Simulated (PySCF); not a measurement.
**M06-2X/6-31G(d) (spherical functions) run of OH− (hydroxide)**

What is the vertical ionisation energy of OH− (hydroxide) at M06-2X/6-31G* (spherical functions)? The job is set up through a Python script.

Program for the calculation: PySCF 2.14.0.

7 further runs of the same task are left out: 7 set aside as unsound or not needed.

## Step 1: The molecule

OH− has 2 atoms, charge -1, and is taken as a singlet. SMILES: `[OH-]`. The coordinates come from a PBE0-D4/def2-TZVPD relaxation.

Bond lengths: O1–H2 0.964 Å.

## Step 2: A single-point energy at M06-2X/6-31G(d) (spherical functions)

geometry.xyz

```xyz
2
HO
O      0.411800    -0.131800     0.212500
H     -0.411800     0.131800    -0.212500
```

job.py

```python
from pyscf import gto, dft

mol = gto.Mole()
mol.atom = 'geometry.xyz'
mol.basis = '6-31g*'
mol.charge = -1
mol.verbose = 3
mol.max_memory = 1860
mol.build()

mf = dft.RKS(mol, xc='m06-2x')
mf.conv_tol = 1e-10
mf.grids.level = 5
mf.kernel()
if not mf.converged:
    mf = mf.newton().run(mf.mo_coeff, mf.mo_occ)

e_tot = mf.e_tot
print('E = %.10f Eh' % e_tot)
```

Command:

```
$ OMP_NUM_THREADS=1 python job.py
```

Log:

```text
converged SCF energy = -75.6861925164047
E = -75.6861925164 Eh
```

It took 1.5 s on 1 thread of Arm Neoverse V1, shared host; peak memory 0.17 GiB.

## Step 3: Doublet neutral OH at the same level

job.py

```python
from pyscf import gto, dft

mol = gto.M(
    atom=[
    ('O', (0.411800, -0.131800, 0.212500)),
    ('H', (-0.411800, 0.131800, -0.212500)),
],
    verbose=3,
    max_memory=1860,
    charge=0,
    spin=1,
    basis='6-31g*',
)

mf = dft.UKS(mol, xc='m06-2x')
mf.grids.level = 5
mf.conv_tol = 1e-10
mf.kernel()
if not mf.converged:
    mf = mf.newton().run(mf.mo_coeff, mf.mo_occ)

etot = mf.e_tot
print('E(%s) = %.9f' % ('M06-2X', etot))
```

Command:

```
$ OMP_NUM_THREADS=1 python job.py
```

Log:

```text
converged SCF energy = -75.6872214304033  <S^2> = 0.75203149  2S+1 = 2.0020305
E(M06-2X) = -75.687221430
```

Run time: 3.6 s. Hardware: 1 thread of Arm Neoverse V1, shared host; peak memory 0.18 GiB.

## Step 4: Outcome

Level: M06-2X/6-31G* (spherical functions).

| quantity | value |
| --- | --- |
| singlet OH−: total energy | -75.68619 Eh |
| singlet OH−: HOMO energy | 2.18 eV |
| singlet OH−: LUMO energy | 12.81 eV |
| singlet OH−: HOMO–LUMO gap (to an unbound level, set by the basis) | 10.62 eV |
| doublet neutral OH: total energy | -75.68722 Eh |
| doublet neutral OH: dipole moment | 1.81 D |
| doublet neutral OH: HOMO energy (highest over α and β) | -10.44 eV |
| doublet neutral OH: LUMO energy (lowest over α and β) | -1.92 eV |
| doublet neutral OH: ⟨S²⟩ | 0.752 |
| vertical detachment energy (to the doublet neutral) | -0.028 eV |

The species is unbound against losing an electron at this level, by 0.03 eV (−2.7 kJ/mol); missing correlation or diffuse functions can give that sign where the real anion is bound. The HOMO (singlet OH−) lies at positive energy, 2.18 eV; only total energies tell whether the electron is bound.
